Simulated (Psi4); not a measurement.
# BF2 (SMILES F[B]F): U-revB3LYP/pcseg-1 (Cholesky decomposition)

Aim: the energy difference between two shapes of BF2 at U-revB3LYP/pcseg-1 (Cholesky decomposition), from 2 runs. 

The results are computed with Psi4 1.11.

5 further runs of the same task are left out: 5 set aside as unsound or not needed.

### 1 The structure to begin with

BF2 has 3 atoms, charge 0, and is taken as a doublet. SMILES: `F[B]F`. The coordinates come from a PBE0-D4/def2-TZVP relaxation.

Bond lengths: F1–B2 1.306 Å, B2–F3 1.306 Å. Angles: F1–B2–F3 121.1°.

### 2 Energy and one-electron properties at U-revB3LYP/pcseg-1 (Cholesky decomposition)

Contents of calc.py:

```python
import psi4

psi4.set_memory('1600 MB')
psi4.set_num_threads(1)
psi4.core.set_output_file('bf2.out', False)

m = psi4.geometry("""
0 2
F      0.96961847    -1.97344099     0.30235618
B      0.52723359     0.45447913     0.34260735
F     -1.51726111     1.39631863    -0.67009688
units au
""")

psi4.set_options({
    'basis': 'pcseg-1',
    'reference': 'uks',
    'scf_type': 'cd',
})

result, w = psi4.energy("revb3lyp", return_wfn=True)
psi4.oeprop(w, "MBIS_CHARGES", "MULLIKEN_CHARGES", title="REVB3LYP")
print('E =', round(result, 9))
for k, v in sorted(psi4.core.scalar_variables().items()):
    print(f'{k:45s} {v:18.10f}')
```

The run is started by

```bash
$ python calc.py
```

bf2.out:

```text
=> Loading Basis Set <=

    Name: PCSEG-1
    Role: ORBITAL
    Keyword: BASIS

         ---------------------------------------------------------
                                   SCF
                              UKS Reference
                        1 Threads,   1525 MiB Core
         ---------------------------------------------------------

  ==> Geometry <==

    Molecular point group: cs
    Full point group: Cs

    Geometry (in Bohr), charge = 0, multiplicity = 2:

       Center              X                  Y                   Z               Mass
    ------------   -----------------  -----------------  -----------------  -----------------
         F            1.109300096607    -1.861455638730     0.000000000000    18.998403162730
         B            0.740893163412     0.579117445489     0.000000000000    11.009305360000
         F           -1.538637183796     1.525865287158     0.000000000000    18.998403162730

  Running in cs symmetry.

  Rotational constants: A =      4.79437  B =      0.34283  C =      0.31995 [cm^-1]
  Rotational constants: A = 143731.64346  B =  10277.70807  C =   9591.83230 [MHz]
  Nuclear repulsion =   55.302284354231006

  Charge       = 0
  Multiplicity = 2
  Electrons    = 23
  Nalpha       = 12
  Nbeta        = 11

  ==> Algorithm <==

  SCF Algorithm Type is CD.
  DIIS enabled.
  MOM disabled.
  Fractional occupation disabled.
  Guess Type is SAD.
  Energy threshold   = 1.00e-06
  Density threshold  = 1.00e-06
  Integral threshold = 1.00e-12

  ==> Primary Basis <==

  Basis Set: PCSEG-1
    Blend: PCSEG-1
    Number of shells: 18
    Number of basis functions: 42
    Number of Cartesian functions: 45
    Spherical Harmonics?: true
    Max angular momentum: 2

  ==> DFT Potential <==

   => LibXC <=

    Version 7.1.2

   => Composite Functional: REVB3LYP <=

    revB3LYP Hyb-GGA Exchange-Correlation Functional

    Deriv               =              1
    GGA                 =           TRUE
    Meta                =          FALSE

    Exchange Hybrid     =           TRUE
    MP2 Hybrid          =          FALSE

   => Exchange Functionals <=

    0.1300   Slater exchange
    0.6700         Becke 88

   => Exact (HF) Exchange <=

    0.2000               HF

   => Correlation Functionals <=

    0.1600   Vosko, Wilk & Nusair (VWN5_RPA)
    0.8400   Lee, Yang & Parr

   => LibXC Density Thresholds  <==

    XC_HYB_GGA_XC_REVB3LYP:  1.00E-15

   => Molecular Quadrature <=

    Radial Scheme          =       TREUTLER
    Pruning Scheme         =           NONE
    Nuclear Scheme         =       TREUTLER

    Blocking Scheme        =         OCTREE
    BS radius alpha        =              1
    Pruning alpha          =              1
    Radial Points          =             75
    Spherical Points       =            302
    Total Points           =          65892
    Total Blocks           =            547
    Max Points             =            256
    Max Functions          =             42
    Weights Tolerance      =       1.00E-15

  ==> Integral Setup <==

  ==> CDJK: Cholesky-decomposed J/K Matrices <==

    J tasked:                     Yes
    K tasked:                     Yes
    wK tasked:                     No
    Integrals threads:              1
    Memory [MiB]:                1070
    Algorithm:                   Core
    Integral Cache:              NONE
    Schwarz Cutoff:             1E-12
    Cholesky tolerance:      1.00E-04
    No. Cholesky vectors:         216

  Cached 100.0% of DFT collocation blocks in 0.072 [GiB].

  Minimum eigenvalue in the overlap matrix is 3.8430024187E-02.
  Reciprocal condition number of the overlap matrix is 1.1804064399E-02.
    Using symmetric orthogonalization.

  ==> Pre-Iterations <==

  SCF Guess: Superposition of Atomic Densities via on-the-fly atomic UHF (no occupation information).

   -------------------------
    Irrep   Nso     Nmo
   -------------------------
     A'        30      30
     A"        12      12
   -------------------------
    Total      42      42
   -------------------------

  ==> Iterations <==

                        Total Energy        Delta E     RMS |[F,P]|

   @UKS iter SAD:  -223.93027464365221   -2.23930e+02   0.00000e+00
   @UKS iter   1:  -224.30845855507812   -3.78184e-01   1.44137e-02 ADIIS/DIIS
   @UKS iter   2:  -224.22183068379175    8.66279e-02   2.18614e-02 ADIIS/DIIS
   @UKS iter   3:  -224.37466432154051   -1.52834e-01   1.03584e-03 ADIIS/DIIS
   @UKS iter   4:  -224.37519327740694   -5.28956e-04   1.03531e-04 ADIIS/DIIS
   @UKS iter   5:  -224.37520064007225   -7.36267e-06   1.28237e-05 DIIS
   @UKS iter   6:  -224.37520082829045   -1.88218e-07   4.27027e-06 DIIS
   @UKS iter   7:  -224.37520084595297   -1.76625e-08   1.26478e-06 DIIS
   @UKS iter   8:  -224.37520084633763   -3.84659e-10   1.30869e-06 DIIS
   @UKS iter   9:  -224.37520084693557   -5.97936e-10   1.73972e-07 DIIS
  Energy and wave function converged.

  ==> Post-Iterations <==

   Electrons on quadrature grid:
      Nalpha   =   12.0000029074 ; deviation = 2.907e-06
      Nbeta    =   11.0000035973 ; deviation = 3.597e-06
      Ntotal   =   23.0000065047 ; deviation = 6.505e-06

   @Spin Contamination Metric:   1.220810830E-03
   @S^2 Expected:                7.500000000E-01
   @S^2 Observed:                7.512208108E-01
   @S   Expected:                5.000000000E-01
   @S   Observed:                5.000000000E-01

    Orbital Energies [Eh]
    ---------------------

    Alpha Occupied:

       1Ap   -24.706306     2Ap   -24.706287     3Ap    -6.887340
       4Ap    -1.275374     5Ap    -1.249797     6Ap    -0.609461
       7Ap    -0.568917     8Ap    -0.521418     1App   -0.520324
       2App   -0.466525     9Ap    -0.454641    10Ap    -0.251626

    Alpha Virtual:

       3App   -0.028720    11Ap     0.116774    12Ap     0.122996
       4App    0.232058    13Ap     0.246468    14Ap     0.465828
      15Ap     0.474612    16Ap     0.941828    17Ap     0.987664
       5App    0.991618    18Ap     1.053580     6App    1.084721
      19Ap     1.167370     7App    1.427592     8App    1.428955
      20Ap     1.429933    21Ap     1.761134    22Ap     1.779107
      23Ap     1.897076    24Ap     1.925046     9App    2.390128
      25Ap     2.402537    10App    2.407218    26Ap     2.449129
      27Ap     2.647223    11App    2.728194    12App    2.909300
      28Ap     3.058588    29Ap     3.413013    30Ap     3.509342

    Beta Occupied:

       1Ap   -24.703459     2Ap   -24.703440     3Ap    -6.874063
       4Ap    -1.269037     5Ap    -1.243260     6Ap    -0.602652
       7Ap    -0.559055     1App   -0.516155     8Ap    -0.502544
       2App   -0.465686     9Ap    -0.448381

    Beta Virtual:

      10Ap    -0.096027     3App    0.001785    11Ap     0.123405
      12Ap     0.133903     4App    0.245696    13Ap     0.302487
      14Ap     0.473928    15Ap     0.506336    16Ap     0.945113
       5App    0.993183    17Ap     0.993414    18Ap     1.065547
       6App    1.092879    19Ap     1.171006     7App    1.444216
       8App    1.482677    20Ap     1.484983    21Ap     1.784906
      22Ap     1.788722    23Ap     1.915762    24Ap     1.928685
       9App    2.391645    25Ap     2.403997    10App    2.411388
      26Ap     2.454615    27Ap     2.667237    11App    2.733668
      12App    2.921023    28Ap     3.072042    29Ap     3.419651
      30Ap     3.519034

    Final Occupation by Irrep:
             Ap   App
    DOCC [     9,    2 ]
    SOCC [     1,    0 ]
    NA   [    10,    2 ]
    NB   [     9,    2 ]

  @UKS Final Energy:  -224.37520084693557

   => Energetics <=

    Nuclear Repulsion Energy =             55.3022843542310056
    One-Electron Energy =                -420.9274531986719126
    Two-Electron Energy =                 161.2946577662041250
    DFT Exchange-Correlation Energy =     -20.0446897686987953
    Empirical Dispersion Energy =           0.0000000000000000
    VV10 Nonlocal Energy =                  0.0000000000000000
    Total Energy =                       -224.3752008469355701

  UHF NO Occupations:
  HONO-2 :    9 Ap 1.9997159
  HONO-1 :    2App 1.9997156
  HONO-0 :   10 Ap 1.0000000
  LUNO+0 :    3App 0.0002844
  LUNO+1 :   11 Ap 0.0002841
  LUNO+2 :   12 Ap 0.0000253
  LUNO+3 :   13 Ap 0.0000110

Computation Completed

Properties will be evaluated at   0.000000,   0.000000,   0.000000 [a0]

Properties computed using the SCF density matrix

 Multipole Moments:

 ------------------------------------------------------------------------------------
     Multipole            Electronic (a.u.)      Nuclear  (a.u.)        Total (a.u.)
 ------------------------------------------------------------------------------------

 L = 1.  Multiply by 2.5417464519 to convert [e a0] to [Debye]
 Dipole X            :          0.2587625           -0.1595680            0.0991945
 Dipole Y            :          0.2021432           -0.1247259            0.0774172
 Dipole Z            :          0.0000000            0.0000000            0.0000000
 Magnitude           :                                                    0.1258292

 ------------------------------------------------------------------------------------

	total time  =          3 seconds =       0.05 minutes

Properties will be evaluated at   0.000000,   0.000000,   0.000000 [a0]

Properties computed using the REVB3LYP density matrix

  Mulliken Charges: (a.u.)
   Center  Symbol    Alpha    Beta     Spin     Total
       1     F     4.60841  4.58249  0.02592 -0.19090
       2     B     2.78315  1.83500  0.94815  0.38186
       3     F     4.60844  4.58252  0.02593 -0.19096

   Total alpha = 12.00000, Total beta = 11.00000, Total charge =  0.00000

  ==> Computing MBIS Charges <==

  Electron Count from Grid (Expected Number): 23.00001 (23.00000)
  Difference:  0.00001

  MBIS Charges: (a.u.)
   Center  Symbol  Z      Pop.       Charge
      1       F    9    9.256138   -0.256138
      2       B    5    4.487700    0.512300
      3       F    9    9.256170   -0.256170

  MBIS Dipoles: [e a0]
   Center  Symbol  Z        X           Y           Z
      1       F    9   -0.019127   -0.078188    0.000000
      2       B    5   -0.290760   -0.227290   -0.000000
      3       F    9   -0.080485    0.000314    0.000000

  MBIS Quadrupoles: [e a0^2]
   Center  Symbol  Z      XX        XY        XZ        YY        YZ        ZZ
      1       F    9   -3.5946   -0.0309    0.0000   -3.5820   -0.0000   -3.5460
      2       B    5   -4.1965   -0.1667   -0.0000   -4.1136   -0.0000   -3.4425
      3       F    9   -3.5973   -0.0303    0.0000   -3.5794   -0.0000   -3.5461

  MBIS Octupoles: [e a0^3]
   Center  Symbol  Z      XXX       XXY       XXZ       XYY       XYZ       XZZ       YYY       YYZ       YZZ       ZZZ
      1       F    9   -0.1231   -0.0286   -0.0000   -0.0444   -0.0000   -0.0526   -0.2200   -0.0000    0.0111   -0.0000
      2       B    5   -1.3667   -0.7211   -0.0000   -0.6501   -0.0000   -0.5636   -0.8555   -0.0000   -0.4405   -0.0000
      3       F    9   -0.2379   -0.0051   -0.0000   -0.0438   -0.0000   -0.0019   -0.0974   -0.0000   -0.0537    0.0000

  MBIS Radial Moments:
   Center  Symbol  Z      [a0^2]      [a0^3]      [a0^4]
      1       F    9   10.722659   17.971511   36.009959
      2       B    5   11.752573   32.818989   108.241338
      3       F    9   10.722832   17.971928   36.011029

  MBIS Valence Widths: [a0]
   Center  Symbol  Z     Width
      1       F    9    0.342954
      2       B    5    0.599728
      3       F    9    0.342956

  MBIS Valence Charges: (a.u.)
   Center  Symbol  Z     Charge
      1       F    9   -7.653649
      2       B    5   -2.757847
      3       F    9   -7.653675
```

Standard output:

```text
E = -224.375200847
CURRENT ENERGY                                   -224.3752008469
CURRENT REFERENCE ENERGY                         -224.3752008469
DD SOLVATION ENERGY                                 0.0000000000
DFT FUNCTIONAL TOTAL ENERGY                      -224.3752008469
DFT TOTAL ENERGY                                 -224.3752008469
DFT VV10 ENERGY                                     0.0000000000
DFT XC ENERGY                                     -20.0446897687
GRID ELECTRONS ALPHA                               12.0000029074
GRID ELECTRONS BETA                                11.0000035973
GRID ELECTRONS TOTAL                               23.0000065047
NUCLEAR REPULSION ENERGY                           55.3022843542
ONE-ELECTRON ENERGY                              -420.9274531987
PCM POLARIZATION ENERGY                             0.0000000000
PE ENERGY                                           0.0000000000
SCF ITERATION ENERGY                             -224.3752008469
SCF ITERATIONS                                      9.0000000000
SCF TOTAL ENERGY                                 -224.3752008469
TWO-ELECTRON ENERGY                               161.2946577662
XC GRID RADIAL POINTS                              75.0000000000
XC GRID SPHERICAL POINTS                          302.0000000000
XC GRID TOTAL POINTS                            65892.0000000000
```

It took 5.7 s on 1 thread of Intel Xeon Platinum 8259CL at 2.50GHz (Skylake/Cascade Lake), shared host; peak memory 0.28 GiB.

Atomic charges (e):

```csv
atom,MBIS,Mulliken
F1,-0.256,-0.191
B2,+0.512,+0.382
F3,-0.256,-0.191
```

(Part 1 of 2 ends here.)
